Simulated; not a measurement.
Job for the program: FCI/6-31G on CS, a point of a bond scan (R = 3.524 Å).

Input:
```yaml
crystal:
  periodic: [false, false, false]
  atoms:
    - {symbol: C, position_ang: [-0.00000000, -0.00000000, -1.11416208]}
    - {symbol: S, position_ang: [0.00000000, 0.00000000, 2.40937550]}
basis:
  gaussian:
    orbitals: 6-31G
magnetization: {spin_polarized: false}
correlation: {method: fci, electrons: outside_noble_gas}
```

The log:

```
WARN dft: RAYON_NUM_THREADS=1 ignored (pool sized by the plan → 1); use --threads N
Functional definition: HF
integrals: 0.00 GiB planned
436 factors; integrals over basis functions are off by at most 3.8e-8 eV
mean field: 0.05 GiB planned
mean field evaluation 1: about -11811.7086 eV, gradient 4.0e1 eV
mean field evaluation 2: about -11811.7087 eV, gradient 4.0e1 eV
mean field evaluation 4: about -11680.2857 eV, gradient 1.4e2 eV
mean field evaluation 8: about -11835.2377 eV, gradient 1.1e1 eV
mean field evaluation 16: about -11834.0384 eV, gradient 1.9e1 eV
mean field evaluation 32: about -11835.3393 eV, gradient 1.4e1 eV
mean field evaluation 64: about -11836.4611 eV, gradient 1.5e-1 eV
mean field evaluation 96: about -11836.4116 eV, gradient 4.5e-3 eV
mean field evaluation 128: about -11836.6852 eV, gradient 9.0e-1 eV
mean field evaluation 160: about -11836.4622 eV, gradient 6.4e-5 eV
mean field evaluation 192: about -11816.2972 eV, gradient 9.4e0 eV
mean field evaluation 224: about -11836.4622 eV, gradient 3.1e-6 eV
mean field -11836.69710363 eV, -434.9905953569 hartree, gradient 8.2e-6 eV, S^2 0.000000; 22 other end points of the search recorded, 0 dependent functions left out; unrestricted orbitals would lower it
mean field evaluation 256: about -11837.0566 eV, gradient 5.3e0 eV
mean field evaluation 288: about -11839.4615 eV, gradient 4.7e-4 eV
determinant -11836.69710363 eV, -434.9905953569 hartree, with singles and doubles -11839.56775879 eV, -435.0960899882 hartree
determinant -11836.46217523 eV, -434.9819618976 hartree, with singles and doubles -11839.31285914 eV, -435.0867225987 hartree
determinant -11836.41160615 eV, -434.9801035181 hartree, with singles and doubles -11839.41001407 eV, -435.0902929768 hartree
determinant -11836.33237029 eV, -434.9771916538 hartree, with singles and doubles -11839.38691638 eV, -435.0894441522 hartree
determinant -11836.22937309 eV, -434.9734065767 hartree, with singles and doubles -11839.30474602 eV, -435.0864244473 hartree
determinant -11836.69710363 eV, -434.9905953569 hartree, with singles and doubles -11839.64583120 eV, -435.0989590963 hartree
determinant -11836.46217523 eV, -434.9819618976 hartree, with singles and doubles -11839.44922001 eV, -435.0917337685 hartree
determinant -11836.41160615 eV, -434.9801035181 hartree, with singles and doubles -11839.42547049 eV, -435.0908609897 hartree
determinant -11836.33237029 eV, -434.9771916538 hartree, with singles and doubles -11839.52878720 eV, -435.0946578087 hartree
determinant -11836.22937309 eV, -434.9734065767 hartree, with singles and doubles -11839.43619036 eV, -435.0912549377 hartree
unrestricted determinant -11839.49384396 eV, -435.0933736685 hartree, S^2 1.9741
6 core orbitals not correlated
reference -11836.69710363 eV, -434.9905953569 hartree; 5, 5 occupied and 11, 11 virtual orbitals, 436 factors
configuration interaction: 1.51 GiB planned
state -11842.83325543 eV, -435.2160947762 hartree
Total energy: -11842.83325543 eV, -435.2160947762 hartree
```

The run converged.

Cost: roughly 100 core-seconds.
